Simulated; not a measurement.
The input, for the program:

```yaml
crystal:
  periodic: [false, false, false]
  atoms:
    - {symbol: F, position_ang: [0.000000, -0.189970, 2.185434]}
    - {symbol: B, position_ang: [0.000000, 0.665666, 1.189921]}
    - {symbol: Ge, position_ang: [0.000000, -0.060678, -0.721086]}
    - {symbol: H, position_ang: [0.000000, 0.813817, -1.988494]}
basis:
  gaussian: {orbitals: STO-3G}
total_charge: 1
magnetization: {spin_polarized: false, initial_magnetization: 4}
correlation: {method: sc_nevpt2, electrons: all, active_space: {window: {electrons: 16, orbitals: 10}}}
scf: {lower_state_search: off}
```

```sh
$ dft run in.yaml --threads 1 --pin off --events-out ev --progress --plain --max-ram 2393MiB
```

The program prints:

```
these checks for a lower state are left out or cut short: stability, starts, cluster_reference, orbital_swaps, neighbouring_geometries, increment
327 factors; integrals over basis functions are off by at most 3.2e-5 eV
mean field evaluation 1: about -59160.9769 eV, gradient 2.5e1 eV
mean field evaluation 2: about -59161.0330 eV, gradient 2.5e1 eV
mean field evaluation 4: about -59165.3772 eV, gradient 9.7e0 eV
mean field evaluation 8: about -59166.1036 eV, gradient 4.6e-1 eV
mean field evaluation 16: about -59166.1054 eV, gradient 1.3e-6 eV
mean field -59166.10542864 eV, -2174.3142702758 hartree, gradient 1.3e-6 eV, S^2 6.000000; 0 other end points of the search recorded, 0 dependent functions left out
reference -59166.10542864 eV, -2174.3142702758 hartree; 25, 21 occupied and 4, 8 virtual orbitals, 327 factors
state -59166.15223630 eV, -2174.3159904257 hartree
state -59166.15223630 eV, -2174.3159904257 hartree; corrected -59167.94771098 eV, -2174.3819729031 hartree
WARN: 3 active orbitals are nearly empty or full. The corrections depend on them more than the energy does, and are more stable in an active space without them
Total energy: -59167.94771098 eV, -2174.3819729031 hartree
Checks for a lower state left out: stability, starts, cluster_reference, orbital_swaps, neighbouring_geometries, increment
```

Ran on 1 thread of Intel Xeon Platinum 8259CL, shared host: 1.4 s wall, 0.09 GiB peak host memory.
